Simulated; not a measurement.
A run for the program: U-PBE0/def2-TZVPP on H2P (SMILES [PH2]), 2S+1 = 2.

Input:
```yaml
crystal:
  periodic: [false, false, false]
  atoms:
    - {symbol: P, position_ang: [-0.00042405, 0.11820029, -0.00000000]}
    - {symbol: H, position_ang: [-1.01653254, -0.87898408, 0.00000000]}
    - {symbol: H, position_ang: [1.02281300, -0.87166793, 0.00000000]}
basis:
  gaussian:
    orbitals: def2-TZVPP
hamiltonian:
  xc: {name: PBE0}
magnetization: {spin_polarized: true, initial_magnetization: 1}
accuracy: high
phonons: {}
```

The head of its log:

```
WARN dft: RAYON_NUM_THREADS=1 ignored (pool sized by the plan → 1); use --threads N
Functional definition: PBE0
integrals: 0.05 GiB planned
1156 factors; integrals over basis functions are off by at most 2.2e-9 eV
mean field: 0.26 GiB planned
mean field evaluation 1: about -9316.3570 eV, gradient 6.5e0 eV
mean field evaluation 2: about -9316.5849 eV, gradient 3.6e0 eV
```

**Question.** Predict the final total energy.

**Answer.** -342.3812 hartree.
